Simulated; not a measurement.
Input:
A basis named .json is the Basis Set Exchange file of that set.

Input:
```yaml
crystal:
  periodic: [false, false, false]
  atoms:
    - {symbol: S, position_ang: [0.00184013, 0.00030176, 0.10309296]}
    - {symbol: H, position_ang: [-0.00752722, 0.96781232, -0.82771199]}
    - {symbol: H, position_ang: [-0.02191490, -0.97264043, -0.82177540]}
basis:
  gaussian:
    orbitals: def2-QZVPP.json
magnetization: {spin_polarized: false}
correlation: {method: ccsd_t, electrons: outside_noble_gas}
```

Problem. What final total energy does it print?

Solution. -398.95821 Eh (CCSD(T)/def2-QZVPP). The basis has 130 functions.
